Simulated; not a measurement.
Input for the program: R-B2PLYP/def2-TZVPPD on CH2F2 (SMILES FCF). Files ending in .json are basis or fitting sets from the Basis Set Exchange.

Input:
```yaml
crystal:
  periodic: [false, false, false]
  atoms:
    - {symbol: F, position_ang: [-1.07532381, 0.15584473, 3.13907350]}
    - {symbol: C, position_ang: [0.25113776, 0.12830275, 3.47351965]}
    - {symbol: F, position_ang: [0.48806914, -1.00700982, 4.18482133]}
    - {symbol: H, position_ang: [0.46264734, 0.99132219, 4.10622205]}
    - {symbol: H, position_ang: [0.83739362, 0.10170238, 2.55471946]}
basis:
  gaussian:
    orbitals: def2-TZVPPD.json
hamiltonian:
  xc: {name: B2PLYP}
magnetization: {spin_polarized: false}
correlation: {electrons: outside_noble_gas}
scf: {lower_state_search: off}
```

Program output:

```
WARN dft: RAYON_NUM_THREADS=1 ignored (pool sized by the plan → 1); use --threads N
Functional definition: B2PLYP
these checks for a lower state are left out or cut short: stability, starts, cluster_reference, orbital_swaps, neighbouring_geometries, increment
integrals: 0.15 GiB planned
931 factors; integrals over basis functions are off by at most 7.8e-4 eV
mean field: 0.52 GiB planned
mean field evaluation 1: about -6495.3106 eV, gradient 2.8e1 eV
mean field evaluation 2: about -6495.3105 eV, gradient 2.8e1 eV
mean field evaluation 4: about -6496.4112 eV, gradient 2.1e0 eV
mean field evaluation 8: about -6496.4197 eV, gradient 2.7e-2 eV
mean field evaluation 16: about -6496.4197 eV, gradient 3.4e-6 eV
mean field -6496.41972293 eV, -238.7390213861 hartree, gradient 3.4e-6 eV, S^2 0.000000; 0 other end points of the search recorded, 0 dependent functions left out
3 core orbitals not correlated
reference -6496.41986049 eV, -238.7390264413 hartree; 10, 10 occupied and 138, 138 virtual orbitals, 931 factors
second order -21.78526801 eV of doubles, -0.00000000 eV of singles
Total energy: -6502.30188285 eV, -238.9551867762 hartree
Checks for a lower state left out: stability, starts, cluster_reference, orbital_swaps, neighbouring_geometries, increment
```

Self-consistency was reached.

Cost: very roughly 0.8 core-seconds.
